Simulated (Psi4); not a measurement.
A dimer, HF ··· HF (SMILES F and F), singlet; the first 2 atoms form monomer A.

```
4

F      0.4622     0.0000     0.0000
H     -0.4622     0.0000     0.0000
F      1.8259    -0.3161    -2.3390
H      1.6520    -0.1918    -1.4396
```

**Question.** What interaction energy does SAPT0/jun-cc-pVDZ, frozen core in Psi4 give, and which attractive term is the largest?

**Answer.** Total -4.30 kcal/mol: electrostatics -6.60, exchange 4.53, induction -1.49, dispersion -0.74. The most attractive term is electrostatics.
